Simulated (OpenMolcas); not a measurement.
# C2H4O+ (SMILES CC=[O+]) at 3 levels

We compute a comparison of 3 runs (MC-PDFT[ftLSDA](5,5)/ANO-RCC-VDZ, MC-PDFT[tLSDA](5,5)/ANO-RCC-VDZ, MC-PDFT[tPBE](5,5)/ANO-RCC-VDZ) of C2H4O+. 

Program for the calculation: OpenMolcas 26.06.

## 1. The system as given

The species is C2H4O+ (7 atoms), meant as a doublet with charge +1. SMILES: `CC=[O+]`. The shape is that of a GFN2-xTB optimisation.

Bond lengths: C1–C2 1.476 Å, C2–O3 1.166 Å, C1–H4 1.100 Å, C1–H5 1.100 Å, C1–H6 1.091 Å, C2–H7 1.147 Å. Angles: C1–C2–O3 136.5°, C1–C2–H7 105.2°, O3–C2–H7 118.3°, C2–C1–H4 106.8°, C2–C1–H5 107.0°, C2–C1–H6 116.0°, H4–C1–H5 109.3°, H4–C1–H6 108.6°, H5–C1–H6 108.9°.

## 2. The energy at MC-PDFT[ftLSDA](5,5)/ANO-RCC-VDZ (DKH2) (run 13)

step13.input reads:

```
&gateway
xbas
C.ANO-RCC-VDZ
O.ANO-RCC-VDZ
H.ANO-RCC-VDZ
End of Basis
zmat
C1
C2 1 1.47569
O3 2 1.16601 1 136.48251
H4 1 1.099812 2 106.82249 3 61.71752
H5 1 1.099741 4 109.30904 2 115.4916
H6 1 1.090615 5 108.92153 4 -118.54952
H7 2 1.147092 3 118.28212 1 179.81346
End of ZMAT
&seward
relativistic=R02E00
gridinput
Grid=UltraFine
End of Grid
&rasscf
fileorb=$CurrDir/step2.RasOrb
spin=2
nactel=5 0 0
inactive=9
ras2=5
orblisting=Nothing
orbappear=Compact
&mcpdft
ksdft=FT:LSDA
```

The run is started by

```sh
export MOLCAS_MEM=1860
pymolcas step13.input > step13.log
```

Standard output:

```text
--- Start Module: gateway ---
[...]
--- Stop Module: gateway /rc=_RC_ALL_IS_WELL_ ---
[...]
      Basis functions           35
[...]
--- Start Module: rasscf ---
[...]
      Number of active orbitals                  5
[...]
      Spin quantum number                      0.5
[...]
      Active orbitals                            5
[...]
      Number of CSFs                            75
[...]
      Number of root(s) required                 1
[...]
      Convergence after  4 iterations
[...]
      printout of CI-coefficients larger than  0.05 for root  1
      energy=    -152.664579
      conf/sym  11111     Coeff  Weight
             1  22u00  -0.97198 0.94474
             9  u2d0u  -0.08514 0.00725
            12  ud2u0   0.07406 0.00548
            19  u2u0d  -0.05110 0.00261
            20  uu2d0   0.09216 0.00849
            30  20u20  -0.13953 0.01947
[...]
      Natural orbitals and occupation numbers for root  1
      sym 1:   1.964350   1.938623   1.012190   0.061684   0.023153
      ************************************************************************************************************************
      *                                                    Final results                                                     *
[...]
::    RASSCF root number  1 Total energy:   -152.66457906
[...]
      Total electronic charge=   23.000000
      Total            charge=    1.000000
[...]
      Dipole Moment (debye):
      Origin of the operator (angstrom)=    0.2691   -0.0004    1.2606
                   X= -1.9796E+00               Y= -1.9060E-02               Z= -1.2429E+00           Total=  2.3376E+00
      Center of Charge (angstrom)
[...]
--- Stop Module: rasscf /rc=_RC_ALL_IS_WELL_ ---
--- Start Module: mcpdft ---
[...]
::    MCPDFT root number  1 Total energy:   -152.69449690
--- Stop Module: mcpdft /rc=_RC_ALL_IS_WELL_ ---
[...]
```

Run time: 4.2 s. Hardware: 1 thread of Arm Neoverse V1, shared host; peak memory 0.38 GiB.

## 3. The energy at MC-PDFT[tLSDA](5,5)/ANO-RCC-VDZ (DKH2) (run 9)

step9.inp reads:

```
* C2H4O MC-PDFT

&gateway
 xbas
 C.ANO-RCC-VDZ
 O.ANO-RCC-VDZ
 H.ANO-RCC-VDZ
 End of Basis
 zmat
 C1
 C2 1 1.47569
 O3 2 1.16601 1 136.48251
 H4 1 1.099812 2 106.82249 3 61.71752
 H5 1 1.099741 4 109.30904 2 115.4916
 H6 1 1.090615 5 108.92153 4 -118.54952
 H7 2 1.147092 3 118.28212 1 179.81346
 End of ZMAT

&seward
 relativistic = R02E00
 gridinput
 Grid=UltraFine
 End of Grid

&rasscf
 fileorb = $CurrDir/step2.RasOrb
 spin = 2
 nactel = 5 0 0
 inactive = 9
 ras2 = 5
 orblisting = Nothing
 orbappear = Compact

&mcpdft
 ksdft = T:LSDA
```

The run is started by

```sh
export MOLCAS_MEM=1860
pymolcas step9.inp > step9.log
```

Standard output:

```text
--- Start Module: gateway ---
[...]
--- Stop Module: gateway /rc=_RC_ALL_IS_WELL_ ---
[...]
      Basis functions           35
[...]
--- Start Module: rasscf ---
[...]
      Number of active orbitals                  5
[...]
      Spin quantum number                      0.5
[...]
      Active orbitals                            5
[...]
      Number of CSFs                            75
[...]
      Number of root(s) required                 1
[...]
      Convergence after  4 iterations
[...]
      printout of CI-coefficients larger than  0.05 for root  1
      energy=    -152.664579
      conf/sym  11111     Coeff  Weight
             1  22u00  -0.97198 0.94474
             9  u2d0u  -0.08514 0.00725
            12  ud2u0   0.07406 0.00548
            19  u2u0d  -0.05110 0.00261
            20  uu2d0   0.09216 0.00849
            30  20u20  -0.13953 0.01947
[...]
      Natural orbitals and occupation numbers for root  1
      sym 1:   1.964350   1.938623   1.012190   0.061684   0.023153
      ************************************************************************************************************************
      *                                                    Final results                                                     *
[...]
::    RASSCF root number  1 Total energy:   -152.66457906
[...]
      Total electronic charge=   23.000000
      Total            charge=    1.000000
[...]
      Dipole Moment (debye):
      Origin of the operator (angstrom)=    0.2691   -0.0004    1.2606
                   X= -1.9796E+00               Y= -1.9060E-02               Z= -1.2429E+00           Total=  2.3376E+00
      Center of Charge (angstrom)
[...]
--- Stop Module: rasscf /rc=_RC_ALL_IS_WELL_ ---
--- Start Module: mcpdft ---
[...]
::    MCPDFT root number  1 Total energy:   -152.64487591
--- Stop Module: mcpdft /rc=_RC_ALL_IS_WELL_ ---
[...]
```

Run time: 3.9 s. Hardware: 1 thread of Arm Neoverse V1, shared host; peak memory 0.41 GiB.

## 4. Energy and forces at MC-PDFT[tPBE](5,5)/ANO-RCC-VDZ (DKH2) (run 19)

step19.input reads:

```
* C2H4O MC-PDFT

&GATEWAY
  XBAS
  C.ANO-RCC-VDZ
  O.ANO-RCC-VDZ
  H.ANO-RCC-VDZ
  End of Basis
  ZMAT
  C1
  C2 1 1.47569
  O3 2 1.16601 1 136.48251
  H4 1 1.099812 2 106.82249 3 61.71752
  H5 1 1.099741 4 109.30904 2 115.4916
  H6 1 1.090615 5 108.92153 4 -118.54952
  H7 2 1.147092 3 118.28212 1 179.81346
  End of ZMAT

&SEWARD
  Relativistic
  R02E00

&RASSCF
  FileOrb
  $CurrDir/step2.RasOrb
  Spin
  2
  Nactel
  5 0 0
  Inactive
  9
  Ras2
  5
  OrbListing
  Nothing
  OrbAppear
  Compact

&MCPDFT
  KSDFT
  T:PBE
  Grad

&ALASKA
```

The run is started by

```sh
export MOLCAS_MEM=1860
pymolcas step19.input > step19.log
```

Standard output:

```text
--- Start Module: gateway ---
[...]
--- Stop Module: gateway /rc=_RC_ALL_IS_WELL_ ---
[...]
      Basis functions           35
[...]
      Number of active orbitals                  5
[...]
      Spin quantum number                      0.5
[...]
      Active orbitals                            5
[...]
      Number of CSFs                            75
[...]
      Number of root(s) required                 1
[...]
      Convergence after  4 iterations
[...]
      printout of CI-coefficients larger than  0.05 for root  1
      energy=    -152.664579
      conf/sym  11111     Coeff  Weight
             1  22u00  -0.97198 0.94474
             9  u2d0u  -0.08514 0.00725
            12  ud2u0   0.07406 0.00548
            19  u2u0d  -0.05110 0.00261
            20  uu2d0   0.09216 0.00849
            30  20u20  -0.13953 0.01947
[...]
      Natural orbitals and occupation numbers for root  1
      sym 1:   1.964350   1.938623   1.012190   0.061684   0.023153
      ************************************************************************************************************************
      *                                                    Final results                                                     *
[...]
::    RASSCF root number  1 Total energy:   -152.66457906
[...]
      Total electronic charge=   23.000000
      Total            charge=    1.000000
[...]
::    MCPDFT root number  1 Total energy:   -153.30678659
[...]
--- Start Module: mclr ---
[...]
      Dipole Moment (debye):
      Origin of the operator (angstrom)=    0.2691   -0.0004    1.2606
                   X= -1.9796E+00               Y= -1.9060E-02               Z= -1.2429E+00           Total=  2.3376E+00
      Center of Charge (angstrom)
[...]
--- Stop Module: mclr /rc=_RC_ALL_IS_WELL_ ---
--- Start Module: alaska ---
[...]
--- Stop Module: alaska /rc=_RC_ALL_IS_WELL_ ---
[...]
```

It took 9 s on 1 thread of Arm Neoverse V1, shared host; peak memory 0.38 GiB.

## 5. Overview of the runs

| run | level | task | integration grid | energy (Eh) | wall time |
| --- | --- | --- | --- | --- | --- |
| 13 | MC-PDFT[ftLSDA](5,5)/ANO-RCC-VDZ (DKH2) | energy | UltraFine | -152.694497 | 4.2 s |
| 9 | MC-PDFT[tLSDA](5,5)/ANO-RCC-VDZ (DKH2) | energy | UltraFine | -152.644876 | 3.9 s |
| 19 | MC-PDFT[tPBE](5,5)/ANO-RCC-VDZ (DKH2) | gradient | – | -153.306787 | 9 s |

## 6. What came out

| quantity | value |
| --- | --- |
| run 19, MC-PDFT[tPBE](5,5)/ANO-RCC-VDZ: total energy | -153.30679 Eh |
| run 19, MC-PDFT[tPBE](5,5)/ANO-RCC-VDZ: largest force on an atom | 5.107 eV/Å |

All runs together took 17 s, the longest 9 s.
